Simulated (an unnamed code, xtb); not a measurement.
One start relaxed at several levels (xtb for GFN2-xTB, else the unnamed code in def2-TZVP; the unnamed code runs restricted): isobutane (intended: SMILES CC(C)C), every atom displaced at random, sigma 0.20 A.

```xyz
14

C     -1.4835    -0.0262     0.2602
C     -0.0406     0.2068     0.2512
C      0.4606     0.9849    -1.0387
C      0.4233    -0.7204     0.6990
H     -1.9917     0.8063    -0.4475
H     -1.3306    -0.9790    -0.6427
H     -1.5355    -0.7386     0.9092
H      0.1449     1.1753     0.9574
H     -0.2275     1.4419    -1.2352
H      0.8372     0.0188    -1.5262
H      1.8732     1.3718    -0.7324
H      1.7244    -0.6986     1.2041
H      0.2038    -1.2387     1.3292
H      0.9420    -1.6044     0.0126
```
Charge 0, spin multiplicity 1.

Bonds are judged by distance (1.2 times the sum of covalent radii, 1.32 for bridging hydrogen, 1.5 where pieces are held stiffly; atoms across a flat four-ring of two O, N, S or halogen bridges, and doubly bridged s-block atoms, are not joined).

```json
[
 {"level": "GFN2-xTB", "first stationary point": "minimum", "lowering from it (kcal/mol)": "0.0", "final structure": "same bonds", "point group": "C3v", "C–C bonds (Å)": "1.527", "C–H bonds (Å)": "1.088 to 1.096", "lowest mode (cm⁻¹)": "188", "rough cost (core-s, shared machine)": "-"},
 {"level": "B3LYP (VWN5)-D3(BJ)", "first stationary point": "minimum", "lowering from it (kcal/mol)": "0.0", "final structure": "same bonds", "point group": "C3v", "C–C bonds (Å)": "[?]", "C–H bonds (Å)": "[?]", "lowest mode (cm⁻¹)": "[?]", "rough cost (core-s, shared machine)": "500"}
]
```

**Question.** Estimate the withheld B3LYP (VWN5)-D3(BJ) entries.

**Answer.** 
- B3LYP (VWN5)-D3(BJ), C–C bonds (Å): 1.529
- B3LYP (VWN5)-D3(BJ), C–H bonds (Å): 1.092 to 1.096
- B3LYP (VWN5)-D3(BJ), lowest mode (cm⁻¹): 213
